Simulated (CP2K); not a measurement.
# AM1 run of SiPH5O (SMILES [SiH3]OP)

Aim: the vertical ionisation energy of SiPH5O at AM1, from 2 runs. 

Program for the calculation: CP2K 2026.2.

5 further runs of the same task are left out: 5 set aside as unsound or not needed.

### 1 The molecule

SiPH5O: 8 atoms, total charge 0, spin state singlet. SMILES: `[SiH3]OP`. The shape is that of a GFN2-xTB optimisation. This is one conformer, not always the lowest.

Bond lengths: Si1–O2 1.635 Å, O2–P3 1.643 Å, Si1–H4 1.462 Å, Si1–H5 1.456 Å, Si1–H6 1.460 Å, P3–H7 1.405 Å, P3–H8 1.410 Å. Angles: Si1–O2–P3 142.6°, O2–Si1–H4 108.3°, O2–Si1–H5 99.3°, O2–Si1–H6 109.7°, O2–P3–H7 93.7°, O2–P3–H8 96.7°, H4–Si1–H5 113.8°, H4–Si1–H6 110.7°, H5–Si1–H6 114.3°, H7–P3–H8 91.3°.

### 2 Energy and gradient at AM1

Contents of calc.inp:

```
&GLOBAL
  PROJECT_NAME calc
  RUN_TYPE ENERGY_FORCE
  PRINT_LEVEL MEDIUM
&END GLOBAL

&FORCE_EVAL
  METHOD QS
  &DFT
    &QS
      METHOD AM1
      EPS_DEFAULT 1.0E-10
      &SE
        &COULOMB
          CUTOFF [angstrom] 50
          RC_RANGE [angstrom] 0
        &END COULOMB
        &EXCHANGE
          CUTOFF [angstrom] 50
          RC_RANGE [angstrom] 0
        &END EXCHANGE
      &END SE
    &END QS
    &POISSON
      PERIODIC NONE
      POISSON_SOLVER ANALYTIC
    &END POISSON
    &SCF
      SCF_GUESS ATOMIC
      EPS_SCF 1.0E-06
      MAX_SCF 40
      &OT
        MINIMIZER DIIS
        PRECONDITIONER FULL_ALL
      &END OT
      &OUTER_SCF
        EPS_SCF 1.0E-06
        MAX_SCF 10
      &END OUTER_SCF
    &END SCF
    &PRINT
      &MOMENTS
        PERIODIC F
        REFERENCE COM
        MAX_MOMENT 1
      &END MOMENTS
      &MO_CUBES
        NLUMO 1
        NHOMO -1
        WRITE_CUBE F
      &END MO_CUBES
      &HIRSHFELD OFF
      &END HIRSHFELD
    &END PRINT
  &END DFT
  &SUBSYS
    &CELL
      ABC 19.9 20 18.6
      PERIODIC NONE
    &END CELL
    &COORD
      Si     8.924920    11.143160     8.933405
      O     10.176740    10.261540     9.506515
      P     10.557290     9.080420    10.583795
      H      7.989390    10.235110     8.271135
      H      9.650050    12.011270     8.016205
      H      8.270800    11.843790    10.034805
      H     11.910610     9.046700    10.207785
      H     10.262590     7.988730     9.741685
    &END COORD
  &END SUBSYS
  &PRINT
    &FORCES ON
    &END FORCES
  &END PRINT
&END FORCE_EVAL
```

Started as:

```sh
OMP_NUM_THREADS=1 cp2k.psmp -i calc.inp -o calc.out
```

The program printed:

```text
CP2K| version string:                                       CP2K version 2026.2
 CP2K| Input file name                                                  calc.inp

 GLOBAL| Basis set file name                                           BASIS_SET
 GLOBAL| Potential file name                                           POTENTIAL
 GLOBAL| Coordinate file name                                      __STD_INPUT__
 GLOBAL| Method name                                                        CP2K
 GLOBAL| Project name                                                       calc
 GLOBAL| Run type                                                   ENERGY_FORCE
 GLOBAL| FFT library                                                       FFTW3
 GLOBAL| Diagonalization library                                       ScaLAPACK
 GLOBAL| Global print level                                               MEDIUM
 GLOBAL| Total number of message passing processes                             1
 GLOBAL| Number of threads for this process                                    1
 GLOBAL| CPU model name                                                  UNKNOWN

 CELL| Volume [angstrom^3]:                                          7402.800000
 CELL| Vector a [angstrom]:      19.900     0.000     0.000   |a| =    19.900000
 CELL| Vector b [angstrom]:       0.000    20.000     0.000   |b| =    20.000000
 CELL| Vector c [angstrom]:       0.000     0.000    18.600   |c| =    18.600000
 CELL| Angle (b,c), alpha [degree]:                                    90.000000
 CELL| Angle (a,c), beta  [degree]:                                    90.000000
 CELL| Angle (a,b), gamma [degree]:                                    90.000000
 CELL| Numerically orthorhombic:                                             YES
 CELL| Periodicity                                                          NONE

 GENERATE|  Preliminary Number of Bonds generated:                             0
 GENERATE|  Achieved consistency in connectivity generation.

                                   2008 - 2015

 SEMIEMPIRICAL|                             Coulomb Integral cutoff/taper values
 SEMIEMPIRICAL| Cutoff [a.u.]                                             94.486
 SEMIEMPIRICAL| Taper  [a.u.]                                             94.486
 SEMIEMPIRICAL| Range  [a.u.]                                              0.000

 SEMIEMPIRICAL|                            Exchange Integral cutoff/taper values
 SEMIEMPIRICAL| Cutoff [a.u.]                                             94.486
 SEMIEMPIRICAL| Taper  [a.u.]                                             94.486
 SEMIEMPIRICAL| Range  [a.u.]                                              0.000

 ATOMIC KIND INFORMATION

  1. Atomic kind: Si                                    Number of atoms:       1

     Orbital Basis Set                                            Silicon_STO-6G

       Number of orbital shell sets:                                           2
       Number of orbital shells:                                               2
       Number of primitive Cartesian functions:                               12
       Number of Cartesian basis functions:                                    4
       Number of spherical basis functions:                                    4
       Norm type:                                                              2

     AE Potential information for                                        Silicon
       Gaussian exponent of the core charge distribution:               1.623245
       Electronic configuration (s p d ...):                       2   2   0   0

  2. Atomic kind: O                                     Number of atoms:       1

     Orbital Basis Set                                             Oxygen_STO-6G

       Number of orbital shell sets:                                           2
       Number of orbital shells:                                               2
       Number of primitive Cartesian functions:                               12
       Number of Cartesian basis functions:                                    4
       Number of spherical basis functions:                                    4
       Norm type:                                                              2

     AE Potential information for                                         Oxygen
       Gaussian exponent of the core charge distribution:               3.753049
       Electronic configuration (s p d ...):                       2   4   0   0

  3. Atomic kind: P                                     Number of atoms:       1

     Orbital Basis Set                                         Phosphorus_STO-6G

       Number of orbital shell sets:                                           2
       Number of orbital shells:                                               2
       Number of primitive Cartesian functions:                               12
       Number of Cartesian basis functions:                                    4
       Number of spherical basis functions:                                    4
       Norm type:                                                              2

     AE Potential information for                                     Phosphorus
       Gaussian exponent of the core charge distribution:               1.779993
       Electronic configuration (s p d ...):                       2   3   0   0

  4. Atomic kind: H                                     Number of atoms:       5

     Orbital Basis Set                                           Hydrogen_STO-6G

       Number of orbital shell sets:                                           1
       Number of orbital shells:                                               1
       Number of primitive Cartesian functions:                                6
       Number of Cartesian basis functions:                                    1
       Number of spherical basis functions:                                    1
       Norm type:                                                              2

     AE Potential information for                                       Hydrogen
       Gaussian exponent of the core charge distribution:              12.500000
       Electronic configuration (s p d ...):                       1   0   0   0

 MOLECULE KIND INFORMATION

 All atoms are their own molecule, skipping detailed information

 TOTAL NUMBERS AND MAXIMUM NUMBERS

  Total number of            - Atomic kinds:                                   4
                             - Atoms:                                          8
                             - Shell sets:                                    11
                             - Shells:                                        11
                             - Primitive Cartesian functions:                 66
                             - Cartesian basis functions:                     17
                             - Spherical basis functions:                     17

  Maximum angular momentum of the orbital basis functions:                     1

 MODULE QUICKSTEP: ATOMIC COORDINATES IN ANGSTROM

   Atom Kind Element         X             Y             Z       Z(eff)     Mass
      1    1 Si   14      8.924920     11.143160      8.933405   4.0000  28.0855
      2    2 O     8     10.176740     10.261540      9.506515   6.0000  15.9994
      3    3 P    15     10.557290      9.080420     10.583795   5.0000  30.9738
[... 4 lines of this table left out ...]
      8    4 H     1     10.262590      7.988730      9.741685   1.0000   1.0079

 SCF PARAMETERS         Density guess:                                    ATOMIC
                        --------------------------------------------------------
                        max_scf:                                              40
                        max_scf_history:                                       0
                        max_diis:                                              4
                        --------------------------------------------------------
                        eps_scf:                                        1.00E-06
                        eps_scf_history:                                0.00E+00
                        eps_diis:                                       0.00E+00
                        eps_eigval:                                     1.00E-05
                        --------------------------------------------------------
                        level_shift [a.u.]:                             0.000000
                        --------------------------------------------------------
                        Outer loop SCF in use
                        No variables optimised in outer loop
                        eps_scf                                         1.00E-06
                        max_scf                                               10
                        No outer loop optimization
                        step_size                                       5.00E-01

 PW_GRID| Information for grid number                                          1
 PW_GRID| Cutoff [a.u.]                                                      1.0
 PW_GRID| spherical cutoff:                                                   NO
 PW_GRID|   Bounds   1             -9       8                Points:          18
 PW_GRID|   Bounds   2             -9       8                Points:          18
 PW_GRID|   Bounds   3             -7       7                Points:          15
 PW_GRID| Volume element (a.u.^3)   10.28         Volume (a.u.^3)     49956.5713
 PW_GRID| Grid span                                                    FULLSPACE

 POISSON| Solver                                                        ANALYTIC
 POISSON| Periodicity                                                       NONE

 Extrapolation method: initial_guess

 Number of electrons:                                                         20
 Number of occupied orbitals:                                                 10
 Number of molecular orbitals:                                                10

 Number of orbital functions:                                                 17
 Number of independent orbital functions:                                     17

 SCF WAVEFUNCTION OPTIMIZATION

  ----------------------------------- OT ---------------------------------------
  Minimizer      : DIIS                : direct inversion
                                         in the iterative subspace
                                         using   7 DIIS vectors
                                         safer DIIS on
  Preconditioner : FULL_ALL            : diagonalization, state selective
  Precond_solver : DEFAULT
  stepsize       :    0.15000000                  energy_gap     :    0.08000000
  eps_taylor     :   0.10000E-15                  max_taylor     :             4
  ----------------------------------- OT ---------------------------------------

  Step     Update method      Time    Convergence         Total energy    Change
  ------------------------------------------------------------------------------
     1 OT DIIS     0.15E+00    0.0     0.32045262       -19.1362812244 -1.91E+01
     2 OT DIIS     0.15E+00    0.0     0.36797072       -20.1897594753 -1.05E+00
     3 OT DIIS     0.15E+00    0.0     0.19607815       -20.9687430815 -7.79E-01
[... 36 lines of this table left out ...]
    40 OT DIIS     0.15E+00    0.0     0.00080952       -22.0640776701 -3.21E-05

  Leaving inner SCF loop after reaching    40 steps.

  Core-core repulsion energy [eV]:                            955.90500774205771
  Core Hamiltonian energy [eV]:                              -939.06725703581105
  Two-electron integral energy [eV]:                        -1234.46367525699475
  Electronic energy [eV]:                                   -1556.29909466430831

  Total energy [eV]:                                         -600.39408692225072

  Atomic reference energy [eV]:                               598.37699686397002
  Heat of formation [kcal/mol]:                               -46.51520545562028

  outer SCF iter =    1 RMS gradient =   0.81E-03 energy =        -22.0640776701

  ----------------------------------- OT ---------------------------------------
  Minimizer      : DIIS                : direct inversion
                                         in the iterative subspace
                                         using   7 DIIS vectors
                                         safer DIIS on
  Preconditioner : FULL_ALL            : diagonalization, state selective
  Precond_solver : DEFAULT
  stepsize       :    0.15000000                  energy_gap     :    0.08000000
  eps_taylor     :   0.10000E-15                  max_taylor     :             4
  ----------------------------------- OT ---------------------------------------

  Step     Update method      Time    Convergence         Total energy    Change
  ------------------------------------------------------------------------------
     1 OT DIIS     0.15E+00    0.0     0.00221368       -22.0640940827 -1.64E-05
     2 OT DIIS     0.15E+00    0.0     0.00138368       -22.0641953984 -1.01E-04
     3 OT DIIS     0.15E+00    0.0     0.00024821       -22.0642620597 -6.67E-05
[... 4 lines of this table left out ...]
     8 OT DIIS     0.15E+00    0.0     0.00000079       -22.0642647034 -4.36E-10

  *** SCF run converged in     8 steps ***

  Core-core repulsion energy [eV]:                            955.90500774205771
  Core Hamiltonian energy [eV]:                              -939.06215683135815
  Two-electron integral energy [eV]:                        -1234.48405453768191
  Electronic energy [eV]:                                   -1556.30418410019911

  Total energy [eV]:                                         -600.39917635814140

  Atomic reference energy [eV]:                               598.37699686397002
  Heat of formation [kcal/mol]:                               -46.63257064471200

  outer SCF iter =    2 RMS gradient =   0.79E-06 energy =        -22.0642647034
  outer SCF loop converged in   2 iterations or   48 steps

 POPULATION ANALYSIS

  # Atom   Element   Kind        Atomic population                    Net charge
       1      Si        1                 2.810081                      1.189919
       2      O         2                 6.768541                     -0.768541
       3      P         3                 4.485888                      0.514112
[... 4 lines of this table left out ...]
       8      H         4                 1.112600                     -0.112600
 # Total charge                          20.000000                     -0.000000

 SE_DIPOLE| Dipole type                                             non-periodic
 SE_DIPOLE| Moment [a.u.]           0.13304500       0.16421977       0.14679331
 SE_DIPOLE| Moment [Debye]          0.33816663       0.41740498       0.37311134
 SE_DIPOLE| Derivative [a.u.]       0.00000000       0.00000000       0.00000000

 *** WARNING in qs_scf_post_se.F:140 :: Printing of MO cube files not ***
 *** implemented for Semi-Empirical method.                           ***

 ENERGY| Total FORCE_EVAL ( QS ) energy [hartree]            -22.064264703473469

 FORCES| Atomic forces [hartree/bohr]
 FORCES|   Atom     x               y               z               |f|
 FORCES|      1 -6.09141872E-02  3.56024865E-02 -1.97217455E-02   7.32599651E-02
 FORCES|      2  7.66599695E-02 -5.61276138E-02  3.83960456E-02   1.02475930E-01
 FORCES|      3  8.55192056E-03 -4.86191704E-03 -3.43854337E-02   3.57649498E-02
[... 5 lines of this table left out ...]
 FORCES| Sum     1.49186219E-16  1.11022302E-16  1.52655666E-16
 FORCES| Total atomic force                                       2.40595577E-16

 MEMORY| Estimated peak process memory [MiB]                                 139

 -------------------------------------------------------------------------------
 ----                             MULTIGRID INFO                            ----
 -------------------------------------------------------------------------------
 total grid count     :          1806              cutoff [a.u.]            1.00

 -------------------------------------------------------------------------------
 -                                                                             -
 -                                T I M I N G                                  -
 -                                                                             -
 -------------------------------------------------------------------------------
 SUBROUTINE                       CALLS  ASD         SELF TIME        TOTAL TIME
                                MAXIMUM       AVERAGE  MAXIMUM  AVERAGE  MAXIMUM
 CP2K                                 1  1.0    0.003    0.003    0.403    0.403
 qs_forces                            1  2.0    0.000    0.000    0.395    0.395
 qs_energies                          1  3.0    0.000    0.000    0.393    0.393
 scf_env_do_scf                       1  4.0    0.000    0.000    0.391    0.391
 scf_env_do_scf_inner_loop           48  5.0    0.003    0.003    0.381    0.381
 qs_scf_new_mos                      48  6.0    0.000    0.000    0.346    0.346
 qs_scf_loop_do_ot                   48  7.0    0.000    0.000    0.346    0.346
 ot_scf_mini                         48  8.0    0.000    0.000    0.330    0.330
 dbcsr_multiply_generic            1044 11.3    0.019    0.019    0.304    0.304
 ot_mini                             48  9.0    0.000    0.000    0.230    0.230
 qs_ot_get_derivative                48 10.0    0.000    0.000    0.179    0.179
 make_m2s                          2088 12.3    0.009    0.009    0.123    0.123
 qs_ot_get_derivative_diag           39 11.0    0.001    0.001    0.117    0.117
 multiply_cannon                   1044 12.3    0.054    0.054    0.088    0.088
 qs_ot_get_p                         50  8.9    0.000    0.000    0.072    0.072
 -------------------------------------------------------------------------------

 -------------------------------------------------------------------------------
```

Wall time 0.65 s (1 thread of Arm Neoverse V1, shared host).

(Continued in part 2 of 2.)
